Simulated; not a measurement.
Born–Oppenheimer molecular dynamics of CH₅Al (7 atoms, charge 0, multiplicity 1). It goes on from the last frame of an earlier run, with new velocities.

Theory: RKS PBE0-D4/STO-3G.

| Quantity | Value |
| --- | --- |
| ensemble | NVE (velocity Verlet) |
| time step | 1 fs |
| steps asked | 266 |
| starting velocities drawn for | 1000 K |
| seed | 490678 |

Frames 20 fs apart, positions in Å, forces in eV/Å.

Velocities at 20 fs (Å/ps):

```
C 12.15 1.97 1.14
Al -0.06 -1.23 -1.28
H -34.58 26.53 -17.64
H -75.55 -19.84 -0.95
H -3.48 14.11 10.29
H 1.04 12.31 9.53
H -30.66 -23.71 19.55
```

```xyz
7
Properties=species:S:1:pos:R:3:forces:R:3 time_fs=20 energy_less_start_eV=-0.019 T=1023
C -0.333 -0.713 -0.638 0.26 0.32 -0.97
Al 0.556 0.535 0.470 0.72 0.11 -0.23
H -1.162 -1.222 -0.161 0.05 -0.68 0.25
H -0.803 -0.188 -1.488 0.38 -0.17 0.03
H 0.423 -1.416 -1.064 -0.97 0.22 0.32
H 0.012 0.675 1.879 0.41 0.34 -0.27
H 1.800 1.161 -0.218 -0.86 -0.14 0.88
7
Properties=species:S:1:pos:R:3:forces:R:3 time_fs=40 energy_less_start_eV=0.045 T=925
C -0.355 -0.743 -0.672 -1.80 2.24 1.11
Al 0.569 0.536 0.474 -0.57 -0.30 -0.38
H -1.143 -1.300 -0.103 1.31 -0.20 -0.48
H -0.982 -0.198 -1.436 1.23 -0.58 0.39
H 0.420 -1.331 -1.127 -0.13 -1.04 -0.66
H 0.051 0.946 1.798 -0.40 -0.06 0.44
H 1.837 1.218 0.115 0.35 -0.05 -0.43
7
Properties=species:S:1:pos:R:3:forces:R:3 time_fs=60 energy_less_start_eV=0.289 T=570
C -0.315 -0.722 -0.663 -4.75 2.96 2.46
Al 0.560 0.523 0.470 0.25 0.86 0.39
H -1.043 -1.273 0.008 1.62 -0.58 -1.03
H -1.121 -0.111 -1.229 2.17 -1.10 0.07
H 0.361 -1.257 -1.251 0.63 -1.66 -1.53
H -0.163 1.034 1.738 0.56 -0.32 -0.76
H 1.911 1.061 -0.001 -0.48 -0.15 0.41
7
Properties=species:S:1:pos:R:3:forces:R:3 time_fs=80 energy_less_start_eV=0.357 T=466
C -0.357 -0.749 -0.670 -3.91 2.67 1.93
Al 0.572 0.550 0.475 -0.21 -1.37 -1.07
H -0.960 -1.523 -0.098 1.79 0.40 -0.73
H -1.247 -0.248 -1.252 2.62 -0.84 0.61
H 0.449 -1.063 -1.272 0.41 -1.61 -1.67
H -0.137 1.055 1.644 -0.35 0.62 0.85
H 2.032 0.817 0.178 -0.35 0.12 0.07
7
Properties=species:S:1:pos:R:3:forces:R:3 time_fs=100 energy_less_start_eV=0.274 T=581
C -0.318 -0.709 -0.672 -3.17 0.65 0.94
Al 0.558 0.517 0.469 0.03 1.73 0.88
H -0.797 -1.441 0.028 1.33 -0.55 -0.81
H -1.339 -0.260 -1.004 2.51 -0.39 -0.49
H 0.316 -1.125 -1.480 -1.00 -0.15 0.42
H -0.157 1.379 1.555 0.23 -0.97 -0.83
H 2.003 0.896 0.312 0.06 -0.32 -0.12
7
Properties=species:S:1:pos:R:3:forces:R:3 time_fs=120 energy_less_start_eV=0.275 T=586
C -0.348 -0.732 -0.646 -0.19 0.84 -2.07
Al 0.571 0.550 0.471 0.77 -2.00 -1.06
H -0.741 -1.645 -0.190 1.17 -0.57 0.31
H -1.356 -0.351 -0.999 1.57 0.32 -0.24
H 0.346 -0.944 -1.564 -2.01 -0.12 1.81
H -0.317 1.219 1.381 -0.58 1.18 1.13
H 2.101 0.558 0.395 -0.73 0.35 0.13
7
Properties=species:S:1:pos:R:3:forces:R:3 time_fs=140 energy_less_start_eV=0.308 T=541
C -0.345 -0.691 -0.671 1.42 -1.61 -2.07
Al 0.559 0.523 0.475 -0.87 1.91 0.67
H -0.489 -1.603 -0.091 0.85 -0.76 0.21
H -1.389 -0.562 -0.924 -0.38 1.19 -0.70
H 0.267 -1.000 -1.661 -1.85 0.90 2.86
H -0.100 1.635 1.375 0.21 -1.28 -0.85
H 2.032 0.604 0.516 0.61 -0.36 -0.11
7
Properties=species:S:1:pos:R:3:forces:R:3 time_fs=160 energy_less_start_eV=0.280 T=587
C -0.328 -0.714 -0.623 1.44 -0.55 -3.61
Al 0.555 0.538 0.464 2.28 -1.76 -0.01
H -0.490 -1.757 -0.369 0.92 -0.42 0.61
H -1.337 -0.423 -0.784 -1.42 0.96 -0.62
H 0.190 -0.735 -1.709 -1.49 0.02 2.94
H -0.210 1.525 1.168 -0.78 1.31 0.74
H 2.079 0.327 0.633 -0.95 0.44 -0.07
7
Properties=species:S:1:pos:R:3:forces:R:3 time_fs=180 energy_less_start_eV=0.188 T=711
C -0.382 -0.700 -0.680 2.79 -2.24 -0.99
Al 0.583 0.533 0.487 -2.79 1.34 -0.69
H -0.179 -1.732 -0.271 0.02 0.85 -0.25
H -1.450 -0.721 -0.758 -1.09 0.88 0.00
H 0.029 -0.814 -1.762 -0.73 0.69 2.06
H -0.264 1.777 0.974 1.01 -1.24 -0.29
H 1.997 0.393 0.833 0.80 -0.27 0.17
7
Properties=species:S:1:pos:R:3:forces:R:3 time_fs=200 energy_less_start_eV=0.179 T=719
C -0.303 -0.709 -0.614 -1.86 -1.77 -1.65
Al 0.535 0.528 0.453 3.39 -1.12 1.43
H -0.179 -1.837 -0.515 0.18 1.86 0.25
H -1.400 -0.512 -0.546 0.64 -0.36 -0.48
H 0.007 -0.465 -1.660 -0.46 -0.27 0.54
H 0.059 1.793 0.936 -0.98 1.38 0.23
H 1.973 0.170 0.913 -0.90 0.29 -0.33
7
Properties=species:S:1:pos:R:3:forces:R:3 time_fs=220 energy_less_start_eV=0.363 T=451
C -0.395 -0.727 -0.705 0.27 -2.29 3.79
Al 0.591 0.546 0.501 -3.39 0.53 -1.98
H 0.078 -1.766 -0.471 -1.23 1.80 -0.45
H -1.542 -0.856 -0.559 2.41 0.58 -0.38
H -0.158 -0.590 -1.727 -0.03 0.57 -1.73
H -0.200 1.902 0.614 1.11 -1.05 0.28
H 1.881 0.180 1.073 0.85 -0.13 0.48
7
Properties=species:S:1:pos:R:3:forces:R:3 time_fs=240 energy_less_start_eV=0.408 T=392
C -0.292 -0.694 -0.635 -2.66 -2.96 2.81
Al 0.537 0.516 0.447 3.05 -0.13 2.22
H 0.029 -1.793 -0.636 -0.58 1.98 0.20
H -1.385 -0.597 -0.194 2.17 -0.73 -1.79
H -0.246 -0.333 -1.605 -0.59 0.68 -2.76
H 0.095 1.879 0.672 -0.71 1.08 -0.17
H 1.777 0.141 1.287 -0.68 0.07 -0.52
```

Of the whole run (266 fs, mean temperature of the second half 645 K): The conserved energy stayed within 3.1 meV per atom of its start (net change -1.4 meV per atom), so there is no drift, though single steps change it by up to 24 meV in the whole system, a sign of fast motions only just resolved. A run of 0.27 ps of so small a system gives no equilibrium averages. Limits of this set-up: minimal basis.

Run time: 2.8 min on 1 thread of Arm Neoverse V1, with other jobs on the host, peak memory 0.074 GiB.
